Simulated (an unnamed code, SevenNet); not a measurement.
For chalcopyrite AgAlS2, the machine-learned potential SevenNet-l3i5 (trained on PBE and PBE+U data) gives:

```
Quantity                Value
-------------------  --------
lattice parameter a   5.748 Å
c axis length        10.520 Å
```

Q: What does PBE0 in the unnamed code (plane waves, PAW) give for the same quantities?

A: 
- lattice constant a: 5.738 Å (decreases by 0.2 %)
- lattice parameter c: 10.384 Å (shrinks by 1.3 %)

Changes are worked out from the printed values.

Unless a cell is named, each level is at its own relaxed cell (SevenNet-l3i5 21.72, PBE0 21.37 Å³/atom).

The unnamed code's density-functional and Hartree–Fock values are scalar-relativistic unless marked +SOC, with PAW data made under PBE.

The unnamed code is a quantum-chemistry and plane-wave program.
